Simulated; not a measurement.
Predict the output of the script below (Python API).

`nao_freq.py`:
```python
'''Harmonic frequencies of NaO(+) at its relaxed geometry.'''

from dataclasses import dataclass
import itertools

import dft as az
from ase.data import atomic_numbers, covalent_radii
import numpy as np


@dataclass(frozen=True)
class RunConfig:
    basis_set: str = 'def2-SVP'
    functional: str = 'pbe0'
    net_charge: int = 1


opts = RunConfig()

GEOMETRY = '''
Na    0.00000    0.00000    0.00000
O     0.00000    0.00000    2.27500
'''

mol = az.Crystal.molecule()
for line in GEOMETRY.strip().splitlines():
    symbol, *xyz = line.split()
    mol = mol.atom(symbol, [float(v) for v in xyz])

calculation = (
    mol.calculation()
    .basis(gaussian=opts.basis_set)
    .functional(opts.functional)
    .charge(opts.net_charge)
    .spin('collinear', total=2)
)
symbols = [site.symbol for site in mol.cartesian_sites]
start = np.array([site.position_ang for site in mol.cartesian_sites], dtype=float)
rep = calculation.relax(force_tolerance=0.003, max_steps=100).run(threads=1, pin='off').report
end = np.array(rep['positions_ang'])

# pairs closer than 1.2 times the sum of covalent radii, before or after
radius = [covalent_radii[atomic_numbers[s]] for s in symbols]
span = lambda where, i, j: np.linalg.norm(where[i] - where[j])
bonded = [(i, j) for i, j in itertools.combinations(range(len(symbols)), 2) if min(span(start, i, j), span(end, i, j)) < 1.2 * (radius[i] + radius[j])]
print('pair        before    after (A)')
for i, j in bonded:
    print(f'{symbols[i]}{i}-{symbols[j]}{j}'.ljust(10), f'{span(start, i, j):8.4f} {span(end, i, j):8.4f}')

# frequencies need a stationary point, so they are taken at the relaxed geometry
minimum = az.Crystal.molecule()
for symbol, place in zip(symbols, end):
    minimum = minimum.atom(symbol, place.tolist())
vibrating = minimum.calculation()
vibrating = vibrating.basis(gaussian=opts.basis_set)
vibrating = vibrating.functional(opts.functional).charge(opts.net_charge)
vibrating = vibrating.spin('collinear', total=2).phonons(temperatures=(200, 600, 100))
vib = vibrating.run(threads=1, pin='off').report['vibrations']
sums = vib['harmonic_sums']
modes = [m['omega_inv_cm'] for m in sums['modes_at_gamma'] if m['rigid_motion'] == 'no']
for number, w in enumerate(modes, start=1):
    print(f'mode {number:2d} {w:9.1f} 1/cm {w / 8065.544 * 1000:8.2f} meV')
print('imaginary modes:', sum(w < 0 for w in modes), ' zero-point energy:', round(sums['zero_point_energy_ev'], 4), 'eV')
```

Output of `python nao_freq.py`:
```text
pair        before    after (A)
Na0-O1       2.2750   2.5180
mode  1     176.1 1/cm    21.83 meV
imaginary modes: 0  zero-point energy: 0.0109 eV
```

The frequencies are harmonic and unscaled, in a modest basis. The species is open-shell (spin multiplicity 3). The spin state was assumed, and another may lie lower. Wall time of the script: 12 s on 1 thread of Arm Neoverse V2, with other jobs on the host, peak memory 0.18 GiB.
